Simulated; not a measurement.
A made-up structure of C₃H₃O (charge +1), closed shell:

C1  (0.104, 1.041, -0.491)
C2  (-0.533, -0.230, 0.007)
C3  (0.362, -1.293, 0.708)
O4  (1.071, -2.155, 1.274)
H5  (-0.583, 1.879, -1.040)
H6  (-1.714, -0.512, -0.090)
H7  (1.291, 1.271, -0.367)
(Å)

It is relaxed with PBE-D4/def2-SVP and then PBE0-D4/def2-TZVP. Atoms count as bonded within 1.22 times the sum of their covalent radii (H–H: 0.88 Å). The end point is not checked to be a true minimum.

(1) Does its bonding change? (A judgement: the text doesn't fix the answer.)

## Answers

(1) Computed: No: no bond forms or breaks.

Where it ends: The first stage lowers the energy by 1.97 eV in 6 steps. It ends as C₃H₃O ([CH2][CH][C][O]), total charge +1:
```xyz
7
angstrom
C 0.0934 0.9292 -0.4383
C -0.4754 -0.2050 0.0060
C 0.3234 -1.1549 0.6324
O 0.9560 -1.9252 1.1372
H -0.5205 1.6777 -0.9287
H -1.5299 -0.4572 -0.0803
H 1.1531 1.1354 -0.3284
```

Labels in which every atom is bracketed show which atoms are joined, not bond orders.

For scale, one of the runs: PBE0-D4/def2-TZVP relaxation, 142 basis functions, launched by `dft run in.yaml --threads 2 --pin off --events-out ev --progress --plain --max-ram 4352MiB`. The run took about 8 s on 2 CPU threads of an Intel Xeon 6975P-C (shared host).
